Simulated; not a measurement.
in.yaml

```yaml
crystal:
  periodic: [false, false, false]
  atoms:
    - {symbol: B, position_ang: [0.000000, -1.455407, 0.585347]}
    - {symbol: Si, position_ang: [0.000000, 0.259390, 1.523825]}
    - {symbol: Ge, position_ang: [0.000000, 0.110375, -0.718019]}
    - {symbol: H, position_ang: [0.000000, 0.428237, 3.007464]}
basis:
  gaussian: {orbitals: "6-31G*"}
total_charge: 1
magnetization: {spin_polarized: false, initial_magnetization: 3}
correlation: {method: ccsd, electrons: outside_noble_gas, diis_vectors: 12}
```

```sh
$ dft run in.yaml --threads 1 --pin off --events-out ev --progress --plain --max-ram 2393MiB
```

Log:

```
648 factors; integrals over basis functions are off by at most 7.6e-4 eV
mean field evaluation 1: about -65002.0028 eV, gradient 1.2e1 eV
mean field evaluation 2: about -65002.0364 eV, gradient 1.2e1 eV
mean field evaluation 4: about -65003.1326 eV, gradient 3.2e0 eV
mean field evaluation 8: about -65003.3324 eV, gradient 2.5e-1 eV
mean field evaluation 16: about -65002.0023 eV, gradient 1.2e1 eV
mean field evaluation 32: about -65000.6923 eV, gradient 6.8e-2 eV
mean field evaluation 64: about -65003.2978 eV, gradient 1.7e0 eV
mean field evaluation 96: about -65002.0025 eV, gradient 4.7e-1 eV
mean field evaluation 128: about -65000.7821 eV, gradient 2.2e0 eV
mean field evaluation 160: about -65000.2275 eV, gradient 1.0e0 eV
mean field evaluation 192: about -65000.4051 eV, gradient 4.1e-1 eV
mean field evaluation 224: about -64997.9846 eV, gradient 6.9e0 eV
mean field -65003.33631254 eV, -2388.8285486418 hartree, gradient 1.4e-6 eV, S^2 3.750000; 8 other end points of the search recorded, 0 dependent functions left out
determinant -65003.33631254 eV, -2388.8285486418 hartree, with singles and doubles -65009.28064470 eV, -2389.0469988196 hartree
determinant -65002.01778189 eV, -2388.7800935343 hartree, with singles and doubles -65008.13882807 eV, -2389.0050378326 hartree
determinant -65000.72905132 eV, -2388.7327335593 hartree, with singles and doubles -65006.60825407 eV, -2388.9487902755 hartree
determinant -65000.69245031 eV, -2388.7313884971 hartree, with singles and doubles -65006.96851188 eV, -2388.9620295056 hartree
determinant -65000.58271299 eV, -2388.7273557250 hartree, with singles and doubles -65006.88781156 eV, -2388.9590638237 hartree
20 core orbitals not correlated: weight in the atoms' cores, before any rotation towards them, 1.000 or more for the frozen orbitals, at most 0.001 for the correlated occupied ones
reference -65003.33631254 eV, -2388.8285486418 hartree; 7, 4 occupied and 44, 47 virtual orbitals, 648 factors
second order -4.93045501 eV of doubles, -0.08700665 eV of singles
cycle   1  -5.94417119 eV  change    1.6e-4 eV  update   2.0e-3
cycle   2  -5.94451647 eV  change   -3.5e-4 eV  update   1.4e-3
cycle   3  -5.94420089 eV  change    3.2e-4 eV  update   6.6e-4
cycle   4  -5.94445550 eV  change   -2.5e-4 eV  update   3.4e-4
cycle   5  -5.94495167 eV  change   -5.0e-4 eV  update   9.3e-5
cycle   6  -5.94505627 eV  change   -1.0e-4 eV  update   3.7e-5
cycle   7  -5.94502892 eV  change    2.7e-5 eV  update   1.4e-5
cycle   8  -5.94502648 eV  change    2.4e-6 eV  update   4.5e-6
Total energy: -65009.28133901 eV, -2389.0470243352 hartree
```

Ran on 1 thread of Intel Xeon Platinum 8488C, shared host: 26 s wall, 0.2 GiB peak host memory.
